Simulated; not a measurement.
Species: oxirane, C2H4O, net charge 0, singlet state. SMILES: C1OC1
Structure (B3LYP-D3(BJ)/def2-TZVP minimum search):
```xyz
7

C      0.0073     0.7297    -0.3755
O     -0.0062     0.0039     0.8540
C     -0.0019    -0.7330    -0.3689
H      0.9306     1.2587    -0.5903
H     -0.9061     1.2702    -0.6037
H     -0.9220    -1.2641    -0.5924
H      0.9147    -1.2756    -0.5789
```
Charge 0, spin multiplicity 1.

Wanted: enthalpy of formation at 298 K, in kcal/mol. Conventions: dispersion terms only where a functional's name holds one; non-relativistic; UHF or UKS for open shells; spin-orbit terms left out. First-principles rows: single points at B3LYP-D3(BJ) geometries, with unscaled harmonic terms from B3LYP/6-31G* at its own minima, enthalpies of formation by atomisation with measured atoms.

```
species  coefficient  E at HF/STO-3G, Eh  E at B3LYP/def2-TZVPD, Eh  H(298 K) - E, kcal/mol
-------  -----------  ---------------------------  ----------------------------------  ----------------------
C1CO1             +1                   -150.92767                          -153.85532                   38.73
C atom            -2                    -37.19839                           -37.85953                       -
H atom            -4                     -0.46658                            -0.50215                       -
O atom            -1                    -73.80415                           -75.09698                       -
```

The atoms take no thermal term, since their enthalpies of formation at 0 K are used: the result is the sum of coefficient times E, plus the molecule's thermal term, plus number times (enthalpy of formation minus H(298) - H(0)) over the atoms. Measured values of the atoms (G2/97 table in ASE), kcal/mol:

| atom | number | enthalpy of formation of the gas at 0 K | H(298) - H(0) of the element's standard state |
|---|---|---|---|
| C | 2 | 169.98 | 0.25 |
| H | 4 | 51.63 | 1.01 |
| O | 1 | 58.99 | 1.04 |

Measured values: Active Thermochemical Tables 1.112 (ions: stationary electron), as tabulated in the package chemicals; they hold spin-orbit and core effects, anharmonicity.  Value to compare with, the measured value: -12.6 kcal/mol. 1 Eh = 627.5095 kcal/mol.

Task: Compute it at each level from the table, and compare with the measured value.

Result: 
- HF/STO-3G: the sum of coefficient times E is -0.86042 Eh, or -539.92 kcal/mol; the thermal terms add 38.73; the atoms' measured terms add 599.89. Result: 98.7 kcal/mol. Its error against the measured value is 111.3 kcal/mol.
- B3LYP/def2-TZVPD: the sum of coefficient times E is -1.03068 Eh, or -646.76 kcal/mol; the thermal terms add 38.73; the atoms' measured terms add 599.89. Result: -8.1 kcal/mol. Its error against the measured value is 4.5 kcal/mol.
